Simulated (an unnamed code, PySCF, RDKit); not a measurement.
Noncovalent pair: CH2O (SMILES C=O) (first 4 atoms) with CH2O (SMILES C=O); geometry from B3LYP-D3(BJ)/def2-TZVP.
(charge 0, multiplicity 1):
```xyz
8

C      0.434    -0.154    -0.140
O     -0.145     0.898    -0.222
H     -0.100    -1.121    -0.140
H      1.536    -0.216    -0.081
C     -0.074     0.585     2.862
O      0.492    -0.422     2.527
H     -0.238     0.824     3.928
H     -0.453     1.309     2.118
```

Monomers are frozen at their geometry in the pair; levels with a basis set take the counterpoise correction. Rows marked so take none. RDKit's UFF carries no charges.

Rows in 3-21G carry no dispersion term and start afresh at each structure.

The values were computed with the unnamed code; PySCF for 3-21G rows, the dispersion terms; RDKit for the force fields. Values without a source in brackets are computed.

Question: One of these levels gives -16.1 kJ/mol for the interaction energy. Which one is it?
A) B3LYP/3-21G (no counterpoise)
B) PBE0-D4/def2-TZVPPD
C) PBE/def2-TZVPPD
D) UFF

Answer: C, PBE/def2-TZVPPD. The others give 16.5 (UFF), -30.3 (B3LYP/3-21G (no counterpoise)), -19.4 (PBE0-D4/def2-TZVPPD)
